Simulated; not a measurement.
# ClH₄OSi−: geometry optimisation

Aim: relax ClH₄OSi− at this level.

The runs use an electronic-structure code; RKS PBE0-D4/def2-TZVPD.

**1. Starting geometry**

7 atoms, charge -1, spin multiplicity 1.

Atoms are counted from 1 here; the program's logs count them from 0.

Bond lengths: O1–H2 0.972 Å, O1–H5 1.012 Å, Si3–Cl4 2.272 Å, Si3–H6 1.550 Å, Si3–H7 1.551 Å. Angles: H2–O1–H5 101.1°, Cl4–Si3–H6 96.0°, Cl4–Si3–H7 95.8°, H6–Si3–H7 94.0°.

As a file:

```xyz
7

O    -0.32086   -0.21566   -2.42990
H    -0.29603    0.75104   -2.53200
Si    0.24604   -0.18522    0.89621
Cl   -1.39701    0.66705    2.21319
H    -0.18631   -0.31042   -1.43103
H     0.56959   -1.39849    1.80444
H     1.38458    0.69170    1.47909
```

**2. Relaxation**

Input file input.yaml:

```yaml
crystal:
  periodic: [false, false, false]
  atoms:
    - { symbol: O, position_ang: [-0.320862, -0.215659, -2.429899] }
    - { symbol: H, position_ang: [-0.296032, 0.751041, -2.532001] }
    - { symbol: Si, position_ang: [0.246037, -0.185221, 0.896206] }
    - { symbol: Cl, position_ang: [-1.397008, 0.667054, 2.213192] }
    - { symbol: H, position_ang: [-0.186308, -0.310418, -1.431029] }
    - { symbol: H, position_ang: [0.569589, -1.398492, 1.80444] }
    - { symbol: H, position_ang: [1.384584, 0.691696, 1.479091] }
total_charge: -1
basis:
  gaussian: { orbitals: def2-TZVPD }
hamiltonian:
  xc: pbe0
  dispersion: d4
output:
  forces: true
relax:
  f_tol: 0.003
  max_steps: 120
```

On the command line:

```console
$ dft run input.yaml --threads 1 --pin off --max-ram 2560MiB --backend cpu --events-out ev --progress --plain --runs-dir out
```

What it wrote:

```text
Warning: RAYON_NUM_THREADS=1 ignored (pool sized by the plan → 1); use --threads N
The last accepted step is kept in <dir> (removed where the run ends without a failure and the disk answers)
Engine: dft, aarch64-unknown-linux-gnu
Functional definition: PBE0
  parameter a = 0.25
  parameter kappa = 0.804
  parameter beta = 0.06672455060314922
  exchange = (1 - a)*pbe_x(kappa = kappa, mu = beta*pi^2/3) + a*exact_x
  correlation = pbe_c(beta = beta)
992 factors; their error is unknown
mean field evaluation 1: about -22505.0784 eV, gradient 2.4e1 eV
mean field evaluation 2: about -22504.0042 eV, gradient 3.7e1 eV
mean field evaluation 4: about -22506.3504 eV, gradient 1.2e0 eV
mean field evaluation 8: about -22506.3897 eV, gradient 2.1e-2 eV
mean field -22506.38969127 eV, -827.0945657755 hartree, gradient 2.9e-5 eV, S^2 0.000000; 0 other end points of the search recorded, 0 dependent functions left out
the calculation of the forces begins
reference -22506.38973725 eV, -827.0945674649 hartree; 22, 22 occupied and 143, 143 virtual orbitals, 992 factors
relax step   1: F+E_penalty+E_count = -22506.49546435 eV  Δ(F+E_penalty+E_count) = +0.000e0 eV  max|allowed force component| = 6.466e-1 eV/Å  Δτ_max = 0.0000 Å  (27 SCF iters, accepted)
these checks for a lower state are left out or cut short: starts, cluster_reference, orbital_swaps, neighbouring_geometries, increment
992 factors; their error is unknown
mean field evaluation 16: about -22506.2204 eV, gradient 8.6e0 eV
mean field -22506.39441030 eV, -827.0947391966 hartree, gradient 1.1e-5 eV, S^2 0.000000; 0 other end points of the search recorded, 0 dependent functions left out
the calculation of the forces begins
reference -22506.39445684 eV, -827.0947409068 hartree; 22, 22 occupied and 143, 143 virtual orbitals, 992 factors
relax step   2: F+E_penalty+E_count = -22506.49744553 eV  Δ(F+E_penalty+E_count) = -1.981e-3 eV  max|allowed force component| = 8.569e-1 eV/Å  Δτ_max = 0.1197 Å  (30 SCF iters, accepted)
these checks for a lower state are left out or cut short: starts, cluster_reference, orbital_swaps, neighbouring_geometries, increment
992 factors; their error is unknown
mean field -22506.21519281 eV, -827.0881530754 hartree, gradient 1.2e-5 eV, S^2 0.000000; 0 other end points of the search recorded, 0 dependent functions left out
the calculation of the forces begins
reference -22506.21523961 eV, -827.0881547951 hartree; 22, 22 occupied and 143, 143 virtual orbitals, 992 factors
relax step   3: F+E_penalty+E_count = -22506.31918202 eV  Δ(F+E_penalty+E_count) = +1.783e-1 eV  max|allowed force component| = 2.380e0 eV/Å  Δτ_max = 0.1920 Å  (36 SCF iters, rejected (line search))
[... from here on, the SCF cycles and remarks between the steps are left out ...]
relax step   4: F+E_penalty+E_count = -22506.52068192 eV  Δ(F+E_penalty+E_count) = -2.324e-2 eV  max|allowed force component| = 4.931e-1 eV/Å  Δτ_max = 0.0960 Å  (31 SCF iters, accepted)
relax step   5: F+E_penalty+E_count = -22506.52784233 eV  Δ(F+E_penalty+E_count) = -7.160e-3 eV  max|allowed force component| = 4.479e-2 eV/Å  Δτ_max = 0.0542 Å  (31 SCF iters, accepted)
relax step   6: F+E_penalty+E_count = -22506.52811846 eV  Δ(F+E_penalty+E_count) = -2.761e-4 eV  max|allowed force component| = 4.621e-2 eV/Å  Δτ_max = 0.0243 Å  (31 SCF iters, accepted)
relax step   7: F+E_penalty+E_count = -22506.52852838 eV  Δ(F+E_penalty+E_count) = -4.099e-4 eV  max|allowed force component| = 1.045e-1 eV/Å  Δτ_max = 0.0233 Å  (31 SCF iters, accepted)
relax step   8: F+E_penalty+E_count = -22506.53085180 eV  Δ(F+E_penalty+E_count) = -2.323e-3 eV  max|allowed force component| = 1.932e-2 eV/Å  Δτ_max = 0.1043 Å  (30 SCF iters, accepted)
relax step   9: F+E_penalty+E_count = -22506.47710142 eV  Δ(F+E_penalty+E_count) = +5.375e-2 eV  max|allowed force component| = 1.726e0 eV/Å  Δτ_max = 0.1954 Å  (36 SCF iters, rejected (line search))
relax step  10: F+E_penalty+E_count = -22506.53258905 eV  Δ(F+E_penalty+E_count) = -1.737e-3 eV  max|allowed force component| = 3.251e-2 eV/Å  Δτ_max = 0.0876 Å  (30 SCF iters, accepted)
relax step  11: F+E_penalty+E_count = -22506.53034321 eV  Δ(F+E_penalty+E_count) = +2.246e-3 eV  max|allowed force component| = 4.968e-1 eV/Å  Δτ_max = 0.0975 Å  (30 SCF iters, rejected (line search))
relax step  12: F+E_penalty+E_count = -22506.53375970 eV  Δ(F+E_penalty+E_count) = -1.171e-3 eV  max|allowed force component| = 3.481e-2 eV/Å  Δτ_max = 0.0488 Å  (31 SCF iters, accepted)
relax step  13: F+E_penalty+E_count = -22506.53434501 eV  Δ(F+E_penalty+E_count) = -5.853e-4 eV  max|allowed force component| = 1.466e-1 eV/Å  Δτ_max = 0.0490 Å  (30 SCF iters, accepted)
relax step  14: F+E_penalty+E_count = -22506.53369514 eV  Δ(F+E_penalty+E_count) = +6.499e-4 eV  max|allowed force component| = 2.377e-1 eV/Å  Δτ_max = 0.0485 Å  (30 SCF iters, rejected (line search))
relax step  15: F+E_penalty+E_count = -22506.53511844 eV  Δ(F+E_penalty+E_count) = -7.734e-4 eV  max|allowed force component| = 4.568e-2 eV/Å  Δτ_max = 0.0237 Å  (31 SCF iters, accepted)
relax step  16: F+E_penalty+E_count = -22506.53588713 eV  Δ(F+E_penalty+E_count) = -7.687e-4 eV  max|allowed force component| = 2.651e-2 eV/Å  Δτ_max = 0.0375 Å  (31 SCF iters, accepted)
relax step  17: F+E_penalty+E_count = -22506.53674347 eV  Δ(F+E_penalty+E_count) = -8.563e-4 eV  max|allowed force component| = 8.251e-2 eV/Å  Δτ_max = 0.0548 Å  (30 SCF iters, accepted)
relax step  18: F+E_penalty+E_count = -22506.53619116 eV  Δ(F+E_penalty+E_count) = +5.523e-4 eV  max|allowed force component| = 3.033e-1 eV/Å  Δτ_max = 0.0664 Å  (30 SCF iters, rejected (line search))
relax step  19: F+E_penalty+E_count = -22506.53715812 eV  Δ(F+E_penalty+E_count) = -4.146e-4 eV  max|allowed force component| = 1.044e-1 eV/Å  Δτ_max = 0.0324 Å  (31 SCF iters, accepted)
relax step  20: F+E_penalty+E_count = -22506.53741777 eV  Δ(F+E_penalty+E_count) = -2.596e-4 eV  max|allowed force component| = 1.214e-1 eV/Å  Δτ_max = 0.0414 Å  (30 SCF iters, accepted)
relax step  21: F+E_penalty+E_count = -22506.53460652 eV  Δ(F+E_penalty+E_count) = +2.811e-3 eV  max|allowed force component| = 3.343e-1 eV/Å  Δτ_max = 0.0626 Å  (29 SCF iters, rejected (line search))
relax step  22: F+E_penalty+E_count = -22506.53815937 eV  Δ(F+E_penalty+E_count) = -7.416e-4 eV  max|allowed force component| = 2.500e-2 eV/Å  Δτ_max = 0.0313 Å  (31 SCF iters, accepted)
relax step  23: F+E_penalty+E_count = -22506.53871631 eV  Δ(F+E_penalty+E_count) = -5.569e-4 eV  max|allowed force component| = 1.449e-2 eV/Å  Δτ_max = 0.0316 Å  (31 SCF iters, accepted)
relax step  24: F+E_penalty+E_count = -22506.53913087 eV  Δ(F+E_penalty+E_count) = -4.146e-4 eV  max|allowed force component| = 3.247e-2 eV/Å  Δτ_max = 0.0470 Å  (30 SCF iters, accepted)
relax step  25: F+E_penalty+E_count = -22506.53852431 eV  Δ(F+E_penalty+E_count) = +6.066e-4 eV  max|allowed force component| = 1.296e-1 eV/Å  Δτ_max = 0.0309 Å  (32 SCF iters, rejected (line search))
relax step  26: F+E_penalty+E_count = -22506.53930313 eV  Δ(F+E_penalty+E_count) = -1.723e-4 eV  max|allowed force component| = 2.767e-2 eV/Å  Δτ_max = 0.0154 Å  (32 SCF iters, accepted)
relax step  27: F+E_penalty+E_count = -22506.53942837 eV  Δ(F+E_penalty+E_count) = -1.252e-4 eV  max|allowed force component| = 5.667e-2 eV/Å  Δτ_max = 0.0347 Å  (31 SCF iters, accepted)
relax step  28: F+E_penalty+E_count = -22506.53297523 eV  Δ(F+E_penalty+E_count) = +6.453e-3 eV  max|allowed force component| = 4.587e-1 eV/Å  Δτ_max = 0.0190 Å  (31 SCF iters, rejected (line search))
relax step  29: F+E_penalty+E_count = -22506.53952008 eV  Δ(F+E_penalty+E_count) = -9.171e-5 eV  max|allowed force component| = 1.869e-2 eV/Å  Δτ_max = 0.0095 Å  (32 SCF iters, accepted)
relax step  30: F+E_penalty+E_count = -22506.53959503 eV  Δ(F+E_penalty+E_count) = -7.496e-5 eV  max|allowed force component| = 1.239e-2 eV/Å  Δτ_max = 0.0265 Å  (31 SCF iters, accepted)
relax step  31: F+E_penalty+E_count = -22506.53959676 eV  Δ(F+E_penalty+E_count) = -1.722e-6 eV  max|allowed force component| = 1.562e-2 eV/Å  Δτ_max = 0.0391 Å  (31 SCF iters, accepted)
relax step  32: F+E_penalty+E_count = -22506.53937559 eV  Δ(F+E_penalty+E_count) = +2.212e-4 eV  max|allowed force component| = 3.580e-2 eV/Å  Δτ_max = 0.0579 Å  (30 SCF iters, rejected (line search))
relax step  33: F+E_penalty+E_count = -22506.53971766 eV  Δ(F+E_penalty+E_count) = -1.209e-4 eV  max|allowed force component| = 1.337e-3 eV/Å  Δτ_max = 0.0142 Å  (32 SCF iters, accepted)
relax step  34: F+E_penalty+E_count = -22506.53977324 eV  Δ(F+E_penalty+E_count) = -5.558e-5 eV  max|allowed force component| = 5.385e-3 eV/Å  Δτ_max = 0.0295 Å  (31 SCF iters, accepted)
relax step  35: F+E_penalty+E_count = -22506.53985221 eV  Δ(F+E_penalty+E_count) = -7.897e-5 eV  max|allowed force component| = 2.396e-2 eV/Å  Δτ_max = 0.0441 Å  (31 SCF iters, accepted)
relax step  36: F+E_penalty+E_count = -22506.53991823 eV  Δ(F+E_penalty+E_count) = -6.601e-5 eV  max|allowed force component| = 6.605e-2 eV/Å  Δτ_max = 0.0456 Å  (31 SCF iters, accepted)
relax step  37: F+E_penalty+E_count = -22506.53997463 eV  Δ(F+E_penalty+E_count) = -5.640e-5 eV  max|allowed force component| = 7.664e-2 eV/Å  Δτ_max = 0.0139 Å  (32 SCF iters, accepted)
relax step  38: F+E_penalty+E_count = -22506.54007846 eV  Δ(F+E_penalty+E_count) = -1.038e-4 eV  max|allowed force component| = 1.655e-1 eV/Å  Δτ_max = 0.0796 Å  (30 SCF iters, accepted)
relax step  39: F+E_penalty+E_count = -22506.53974588 eV  Δ(F+E_penalty+E_count) = +3.326e-4 eV  max|allowed force component| = 1.769e-1 eV/Å  Δτ_max = 0.0361 Å  (31 SCF iters, rejected (line search))
relax step  40: F+E_penalty+E_count = -22506.54054114 eV  Δ(F+E_penalty+E_count) = -4.627e-4 eV  max|allowed force component| = 1.193e-1 eV/Å  Δτ_max = 0.0181 Å  (32 SCF iters, accepted)
relax step  41: F+E_penalty+E_count = -22506.54153829 eV  Δ(F+E_penalty+E_count) = -9.972e-4 eV  max|allowed force component| = 3.018e-2 eV/Å  Δτ_max = 0.0978 Å  (30 SCF iters, accepted)
relax step  42: F+E_penalty+E_count = -22506.54364692 eV  Δ(F+E_penalty+E_count) = -2.109e-3 eV  max|allowed force component| = 1.999e-1 eV/Å  Δτ_max = 0.1463 Å  (30 SCF iters, accepted)
relax step  43: F+E_penalty+E_count = -22506.53930762 eV  Δ(F+E_penalty+E_count) = +4.339e-3 eV  max|allowed force component| = 5.887e-1 eV/Å  Δτ_max = 0.1918 Å  (30 SCF iters, rejected (line search))
relax step  44: F+E_penalty+E_count = -22506.54590738 eV  Δ(F+E_penalty+E_count) = -2.260e-3 eV  max|allowed force component| = 1.304e-1 eV/Å  Δτ_max = 0.0665 Å  (30 SCF iters, accepted)
relax step  45: F+E_penalty+E_count = -22506.54655723 eV  Δ(F+E_penalty+E_count) = -6.499e-4 eV  max|allowed force component| = 5.041e-2 eV/Å  Δτ_max = 0.0308 Å  (31 SCF iters, accepted)
relax step  46: F+E_penalty+E_count = -22506.54519755 eV  Δ(F+E_penalty+E_count) = +1.360e-3 eV  max|allowed force component| = 3.750e-1 eV/Å  Δτ_max = 0.1465 Å  (30 SCF iters, rejected (line search))
relax step  47: F+E_penalty+E_count = -22506.54747857 eV  Δ(F+E_penalty+E_count) = -9.213e-4 eV  max|allowed force component| = 1.805e-1 eV/Å  Δτ_max = 0.0716 Å  (30 SCF iters, accepted)
relax step  48: F+E_penalty+E_count = -22506.54751370 eV  Δ(F+E_penalty+E_count) = -3.513e-5 eV  max|allowed force component| = 1.443e-1 eV/Å  Δτ_max = 0.0315 Å  (31 SCF iters, accepted)
relax step  49: F+E_penalty+E_count = -22506.54827323 eV  Δ(F+E_penalty+E_count) = -7.595e-4 eV  max|allowed force component| = 2.262e-2 eV/Å  Δτ_max = 0.0172 Å  (31 SCF iters, accepted)
relax step  50: F+E_penalty+E_count = -22506.54829347 eV  Δ(F+E_penalty+E_count) = -2.024e-5 eV  max|allowed force component| = 8.324e-3 eV/Å  Δτ_max = 0.0049 Å  (32 SCF iters, accepted)
these checks for a lower state are left out or cut short: starts, cluster_reference, orbital_swaps, neighbouring_geometries, increment
992 factors; their error is unknown
mean field -22506.42804484 eV, -827.0959752430 hartree, gradient 1.3e-5 eV, S^2 0.000000; 0 other end points of the search recorded, 0 dependent functions left out
the calculation of the forces begins
reference -22506.42808839 eV, -827.0959768435 hartree; 22, 22 occupied and 143, 143 virtual orbitals, 992 factors
relax step  51: F+E_penalty+E_count = -22506.54830428 eV  Δ(F+E_penalty+E_count) = -1.081e-5 eV  max|allowed force component| = 1.006e-3 eV/Å  Δτ_max = 0.0027 Å  (32 SCF iters, accepted)
992 factors; their error is unknown
mean field evaluation 384: about -22506.4280 eV, gradient 2.1e-3 eV
mean field -22506.42804484 eV, -827.0959752430 hartree, gradient 1.3e-5 eV, S^2 0.000000; 1 other end points of the search recorded, 0 dependent functions left out
the calculation of the forces begins
reference -22506.42808839 eV, -827.0959768435 hartree; 22, 22 occupied and 143, 143 virtual orbitals, 992 factors
Total energy: -22506.54834783 eV, -827.1003962964 hartree
Atom 0 at    -0.363964     0.110752    -2.301288 Å, force    -0.001006     0.000462    -0.000777 eV/Å
Atom 1 at    -1.040666     0.512235    -1.744939 Å, force     0.000257    -0.000384    -0.000047 eV/Å
Atom 2 at     0.671495    -0.341576     0.874280 Å, force     0.000419    -0.000375     0.000451 eV/Å
Atom 3 at    -1.278499     0.752412     0.993429 Å, force    -0.000174     0.000451    -0.000001 eV/Å
Atom 4 at     0.256486    -0.210190    -1.613831 Å, force     0.000613    -0.000264     0.000716 eV/Å
Atom 5 at     0.331403    -1.389916     1.939104 Å, force     0.000165     0.000238    -0.000505 eV/Å
Atom 6 at     1.423746     0.566283     1.853245 Å, force    -0.000273    -0.000127     0.000163 eV/Å
Dipole moment:    -0.294104     0.166455     0.051283 e Å
```

Wall time 4.1 min (1 thread of Arm Neoverse V2, shared host); peak memory 0.34 GiB.

The steps of the relaxation: (not every step is listed) (the energy doesn't fall at every step)

| step | energy from step 1 (eV) | largest force component (eV/Å) |
| --- | --- | --- |
| 1 | 0.0000 | 0.6466 |
| 2 | -0.0020 | 0.8569 |
| 3 | 0.1763 | 2.3798 |
| 4 | -0.0252 | 0.4931 |
| 5 | -0.0324 | 0.0448 |
| 6 | -0.0327 | 0.0462 |
| 7 | -0.0331 | 0.1045 |
| 8 | -0.0354 | 0.0193 |
| 9 | 0.0184 | 1.7265 |
| 12 | -0.0383 | 0.0348 |
| 15 | -0.0397 | 0.0457 |
| 18 | -0.0407 | 0.3033 |
| 21 | -0.0391 | 0.3343 |
| 24 | -0.0437 | 0.0325 |
| 27 | -0.0440 | 0.0567 |
| 30 | -0.0441 | 0.0124 |
| 33 | -0.0443 | 0.0013 |
| 36 | -0.0445 | 0.0661 |
| 39 | -0.0443 | 0.1769 |
| 42 | -0.0482 | 0.1999 |
| 45 | -0.0511 | 0.0504 |
| 46 | -0.0497 | 0.3750 |
| 47 | -0.0520 | 0.1805 |
| 48 | -0.0521 | 0.1443 |
| 49 | -0.0528 | 0.0226 |
| 50 | -0.0528 | 0.0083 |
| 51 | -0.0528 | 0.0010 |

Close pairs (by a distance rule), those that changed most:

| bond | before (Å) | after (Å) | change (Å) |
| --- | --- | --- | --- |
| Si3–Cl4 | 2.272 | 2.239 | -0.033 |
| O1–H5 | 1.012 | 0.980 | -0.032 |
| Si3–H7 | 1.551 | 1.532 | -0.018 |
| Si3–H6 | 1.550 | 1.532 | -0.017 |
| O1–H2 | 0.972 | 0.964 | -0.009 |

**3. Outcome**

```
             quantity      value
        energy gained  0.0528 eV
root mean square move    0.710 Å
```

Bond lengths: O1–H2 0.964 Å, O1–H5 0.980 Å, Si3–Cl4 2.239 Å, Si3–H6 1.532 Å, Si3–H7 1.532 Å. Angles: H2–O1–H5 100.1°, Cl4–Si3–H6 96.0°, Cl4–Si3–H7 96.0°, H6–Si3–H7 94.0°. No frequencies were computed here.
